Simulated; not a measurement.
**Nudged elastic band run: C₂H₅ClNOP**

Input:

```yaml
crystal:
  periodic: [false, false, false]
  atoms:
    - { symbol: O, position_ang: [1.243509, -2.858875, -0.253407] }
    - { symbol: P, position_ang: [0.18847, -2.036667, 0.732853] }
    - { symbol: "N", position_ang: [0.254966, -0.459384, -0.046185] }
    - { symbol: C, position_ang: [-0.601633, 0.459175, 0.194722] }
    - { symbol: C, position_ang: [-0.509862, 1.787961, -0.499147] }
    - { symbol: Cl, position_ang: [-2.112898, 2.229715, -1.205905] }
    - { symbol: H, position_ang: [1.977602, -2.273405, -0.534796] }
    - { symbol: H, position_ang: [1.075897, -1.603321, 1.808797] }
    - { symbol: H, position_ang: [-1.453545, 0.36152, 0.913847] }
    - { symbol: H, position_ang: [-0.241602, 2.592244, 0.216967] }
    - { symbol: H, position_ang: [0.244395, 1.743837, -1.307046] }
basis:
  gaussian: { orbitals: def2-SVP }
hamiltonian:
  xc: pbe
  dispersion: d4
neb:
  order_check: false
  images: 7
  f_tol: 0.05
  max_iterations: 60
  initial_path: idpp
  final_atoms:
    - { symbol: O, position_ang: [1.86941269, -2.46981583, 0.10014675] }
    - { symbol: P, position_ang: [0.29543535, -2.01312801, 0.45704023] }
    - { symbol: "N", position_ang: [0.25218068, -0.3993583, -0.16573708] }
    - { symbol: C, position_ang: [-0.5531153, 0.52500561, 0.19624672] }
    - { symbol: C, position_ang: [-0.55591007, 1.85474057, -0.50216972] }
    - { symbol: Cl, position_ang: [-2.2325867, 2.26380154, -1.05018868] }
    - { symbol: H, position_ang: [1.83740524, -3.04353779, -0.68833997] }
    - { symbol: H, position_ang: [0.57364159, -1.70161319, 1.84229599] }
    - { symbol: H, position_ang: [-1.29397137, 0.43496897, 1.03040769] }
    - { symbol: H, position_ang: [-0.23994142, 2.66802826, 0.18345201] }
    - { symbol: H, position_ang: [0.11274831, 1.82370816, -1.38245394] }
```

Command:

```bash
$ dft run input.yaml --threads 2 --pin off --max-ram 3072MiB --backend cpu --events-out ev --progress --plain --runs-dir out
```

Output, in part (warnings, iteration lines, the closing report on the highest movable image, with atoms numbered from 0):

```
NEB end point (image 0): max|allowed force component| = 1.213e-2 eV/Å (the criterion of neb.relax_end_points is 1.000e-2)
NEB end point (image 8): max|allowed force component| = 1.117e-2 eV/Å (the criterion of neb.relax_end_points is 1.000e-2)
NEB iter   1: max|band force component| = 7.041e-1 eV/Å  barrier→ = 0.2604 eV  barrier← = 0.2565 eV  Δτ_max = 0.1083 Å  (275 SCF iters)
NEB iter   2: max|band force component| = 5.905e-1 eV/Å  barrier→ = 0.2121 eV  barrier← = 0.2082 eV  Δτ_max = 0.1967 Å  (215 SCF iters)
NEB iter   3: max|band force component| = 7.193e-1 eV/Å  barrier→ = 0.1781 eV  barrier← = 0.1742 eV  Δτ_max = 0.1001 Å  (243 SCF iters)
NEB iter   4: max|band force component| = 2.901e-1 eV/Å  barrier→ = 0.1235 eV  barrier← = 0.1195 eV  CI = image 3  Δτ_max = 0.1062 Å  (216 SCF iters)
NEB iter   5: max|band force component| = 2.303e-1 eV/Å  barrier→ = 0.1161 eV  barrier← = 0.1122 eV  CI = image 3  Δτ_max = 0.0476 Å  (218 SCF iters)
NEB iter   6: max|band force component| = 1.976e-1 eV/Å  barrier→ = 0.1167 eV  barrier← = 0.1128 eV  CI = image 3  Δτ_max = 0.0739 Å  (217 SCF iters)
NEB iter   7: max|band force component| = 1.381e-1 eV/Å  barrier→ = 0.1149 eV  barrier← = 0.1110 eV  CI = image 3  Δτ_max = 0.0212 Å  (222 SCF iters)
NEB iter   8: max|band force component| = 7.246e-2 eV/Å  barrier→ = 0.1146 eV  barrier← = 0.1107 eV  CI = image 3  Δτ_max = 0.0416 Å  (223 SCF iters)
NEB iter   9: max|band force component| = 9.571e-2 eV/Å  barrier→ = 0.1141 eV  barrier← = 0.1102 eV  CI = image 3  Δτ_max = 0.0207 Å  (221 SCF iters)
NEB iter  10: max|band force component| = 4.042e-2 eV/Å  barrier→ = 0.1137 eV  barrier← = 0.1098 eV  CI = image 3  Δτ_max = 0.0191 Å  (222 SCF iters)
NEB iter  11: max|band force component| = 3.869e-2 eV/Å  barrier→ = 0.1135 eV  barrier← = 0.1096 eV  CI = image 3  Δτ_max = 0.0000 Å  (251 SCF iters)
Total energy: -27476.40699278 eV, -1009.7393328072 hartree
Atom 0 at     1.674039    -2.645243     0.007448 Å, force    -0.001234     0.009382    -0.006937 eV/Å
Atom 1 at     0.181050    -2.115588     0.562813 Å, force    -0.000736    -0.002363    -0.005120 eV/Å
Atom 2 at     0.209136    -0.506020    -0.090860 Å, force    -0.009965     0.002662     0.006916 eV/Å
Atom 3 at    -0.557713     0.466585     0.229998 Å, force     0.013763    -0.003741    -0.005915 eV/Å
Atom 4 at    -0.488322     1.771132    -0.509196 Å, force     0.003821    -0.005901     0.002319 eV/Å
Atom 5 at    -2.132870     2.224152    -1.114197 Å, force    -0.006036     0.003090    -0.001807 eV/Å
Atom 6 at     1.852227    -2.165350    -0.827066 Å, force     0.001665    -0.004993     0.007286 eV/Å
Atom 7 at     0.598844    -1.798599     1.921287 Å, force    -0.000859     0.002771     0.001144 eV/Å
Atom 8 at    -1.313933     0.432400     1.052652 Å, force     0.000095     0.000161     0.002206 eV/Å
Atom 9 at    -0.157704     2.593681     0.157917 Å, force    -0.000119    -0.001231     0.000479 eV/Å
Atom 10 at     0.200545     1.685650    -1.370096 Å, force    -0.000394     0.000162    -0.000573 eV/Å
Dipole moment:     0.099484     0.292639     0.120549 e Å
```

The forces met the threshold. The band force fell under the threshold earlier too, but the program's further tests of the path sent the band on. A vibrational analysis at the climbing image gives one clearly imaginary mode, 339i cm⁻¹: a first-order saddle point.

Final band (atoms are numbered from 1 in the order of the input):

| image | path coordinate (Å) | energy (eV) | dihedral H7–O1–P2–H8 (°) |
| --- | --- | --- | --- |
| 0 | 0.00 | 0.000 | -58 |
| 1 | 0.35 | 0.007 | -66 |
| 2 | 0.70 | 0.060 | -94 |
| 3 | 1.06 | 0.114 | -129 |
| 4 | 1.28 | 0.096 | -149 |
| 5 | 1.50 | 0.059 | -167 |
| 6 | 1.72 | 0.027 | 177 |
| 7 | 1.95 | 0.010 | 166 |
| 8 | 2.17 | 0.004 | 158 |

Run time: 5.2 min on 2 threads of Intel(R) Xeon(R) Processor @ 2.50GHz (Skylake/Cascade Lake), on a shared host, peak memory 0.17 GiB.
